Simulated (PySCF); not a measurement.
Gas-phase reaction: 3 CH3CF3 = C2HF3 + 3 F2 + C4H8 (trans-2-butene)

Method: PySCF energies (xtb for GFN2) plus ideal-gas RRHO corrections (1 bar). † marks an energy on the PBE0/def2-TZVP geometry and frequencies; other levels use their own. CCSD(T) freezes the core. 6-31G* has spherical d functions here. All species are closed-shell singlets. B3LYP is the form with VWN-RPA correlation. CCSD(T) isn't extrapolated to the basis-set limit. The harmonic model lacks anharmonicity and excited electronic states, which grow with temperature; levels with a mode under 35 cm⁻¹ are left out. Internal rotation in CH3CF3, C4H8 (trans-2-butene) is treated as a harmonic vibration of one conformer, which makes the entropy rough.

ΔH° and ΔS° at 298 K: B3LYP/6-31G* 1746 kJ, 333 J/K; CCSD(T)/def2-SVP† 1781 kJ, 331 J/K; GFN2-xTB 1439 kJ, 325 J/K; HF/6-31G* 1951 kJ, 334 J/K; PBE0/def2-TZVP 1774 kJ, 331 J/K.

Task: With the heat capacities included, give log10 K (1 bar) at 600, 800, 1000, 1600, 1800 K from B3LYP/6-31G*, CCSD(T)/def2-SVP†, GFN2-xTB, HF/6-31G*, PBE0/def2-TZVP.

Result: 
| T (K) | B3LYP/6-31G* | CCSD(T)/def2-SVP† | GFN2-xTB | HF/6-31G* | PBE0/def2-TZVP |
|---|---|---|---|---|---|
| 600 | -134.6 | -137.7 | -108.2 | -152.3 | -137.1 |
| 800 | -96.6 | -99.0 | -76.9 | -109.8 | -98.5 |
| 1000 | -73.8 | -75.8 | -58.2 | -84.4 | -75.4 |
| 1600 | -39.8 | -41.1 | -30.3 | -46.3 | -40.9 |
| 1800 | -33.5 | -34.7 | -25.1 | -39.3 | -34.5 |
